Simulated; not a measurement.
Born–Oppenheimer molecular dynamics of H6O2Si (9 atoms, charge 0, multiplicity 1). It starts at the highest image of a converged band. Of that band: Neighbouring images differ by up to 1.4 eV, so the band resolves the path poorly. A vibrational analysis at the climbing image gives one clearly imaginary mode, 1170i cm⁻¹: a first-order saddle point.

Method: RKS PBE-D4/def2-TZVP.

| Quantity | Value |
| --- | --- |
| ensemble | NVE (velocity Verlet) |
| time step | 0.5 fs |
| steps asked | 200 |
| starting velocities drawn for | 300 K |
| seed | 11935 |

First frame:

```xyz
9
Properties=species:S:1:pos:R:3
Si 0.028 0.179 -0.084
O 0.727 -0.059 1.721
H 0.047 -0.461 2.293
O 1.312 -0.642 -0.743
H 1.817 -1.151 -0.088
H -0.323 0.992 -1.295
H -1.252 -0.513 0.279
H 0.098 1.760 0.704
H 0.394 1.144 1.432
```

Question: How far do the bonds stretch over the last three quarters of this one trajectory? (Pairs bonded in most of those frames.)

Answer: 
```
  bond  mean (Å)  spread (Å)  shortest  longest
Si1–O2     1.688       0.093      1.54     1.86
Si1–O4     1.657       0.043      1.59     1.73
Si1–H6     1.501       0.050      1.41     1.58
Si1–H7     1.508       0.018      1.48     1.54
 O2–H3     0.974       0.019      0.94     1.01
 O4–H5     0.971       0.004      0.96     0.98
 H8–H9     0.756       0.028      0.71     0.80
```

Mean temperature of the second half: 2064 K. The conserved energy stayed within 0.16 meV per atom of its start (net change 0.1 meV per atom), so the integration is sound. The kinetic energy rose, since the run started high on the potential surface and went downhill. It ends in pieces (H2 + H4O2Si), so much of that is their flight and rotation, not heat. A run of 0.1 ps of so small a system gives no equilibrium averages. The orbitals stay closed-shell, which can raise the energy where a bond breaks towards radicals; this wasn't checked here.

Time of the run: 3 min on 4 threads of Arm Neoverse V1 (shared host), peak memory 0.21 GiB.
